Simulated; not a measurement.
# What a trial cell of AlW relaxes into

All numbers below come from DFT PBE, scalar-relativistic, plane waves, PAW. Cutoff 420 eV, Γ-centred k mesh, Gaussian smearing, no spin polarisation in the final step.

AlW was placed on the CoSn structure type (P6/mmm, No. 191), with Al in place of Co, W in place of Sn, at a guessed volume.

```
Al W
1.0
     5.02947    0.00000    0.00000
    -2.51473    4.35564    0.00000
     0.00000    0.00000    4.05786
Al W
3 3
Direct
  0.50000 0.00000 0.00000
  0.50000 0.50000 0.00000
  0.00000 0.50000 0.00000
  0.00000 0.00000 0.00000
  0.33333 0.66667 0.50000
  0.66667 0.33333 0.50000
```

Cell and atoms relax at zero pressure; the relaxation can't lower the symmetry of the start. After a coarse first stage the cell is made exact in the group found at 0.06 Å.

Formation energies are uncorrected and refer to the elements' standard structures at the same level.

**Question.** Describe the relaxed structure.

**Answer.** It keeps P6/mmm (No. 191). The result has the CoSn (Al on Co sites) structure. Conventional cell: a = 5.151 Å, c = 4.436 Å. Al is coordinated by 4 Al at 2.58 Å and 6 W at 2.58–2.67 Å; around W on Wyckoff site a (1 atom of the primitive cell) lie 6 Al at 2.58 Å; W on Wyckoff site d (2 atoms of the primitive cell) has 6 Al at 2.67 Å and 3 W at 2.97 Å.

Space group P6/mmm (No. 191). a = 5.151 Å, b = 5.151 Å, c = 4.436 Å, α = 90.00°, β = 90.00°, γ = 120.00°
| atom | site | symmetry | x | y | z |
| --- | --- | --- | --- | --- | --- |
| Al | 3f | mmm | 0.5000 | 0.0000 | 0.0000 |
| W | 1a | 6/mmm | 0.0000 | 0.0000 | 0.0000 |
| W | 2d | -6m2 | 0.3333 | 0.6667 | 0.5000 |

**Question.** What are its volume, energy, density and gap?

**Answer.** The volume per atom is 16.99 Å³, the density is 10.30 g/cm³ and the energy over the elements is 0.70 eV/atom. The gap on the 12×12×8 mesh is 0 eV (a metal).

The final run used a 12×12×8 mesh on its 6-atom cell and 0.10 eV smearing. For metals, differences of a few meV/atom aren't resolved. Spin–orbit coupling is left out. A structure relaxed within its symmetry needn't be a true minimum. The steps took roughly 90 core-seconds in all.

Cost: 3 runs of about 1.5 core-minutes in all, on Arm Neoverse V2 (shared hosts).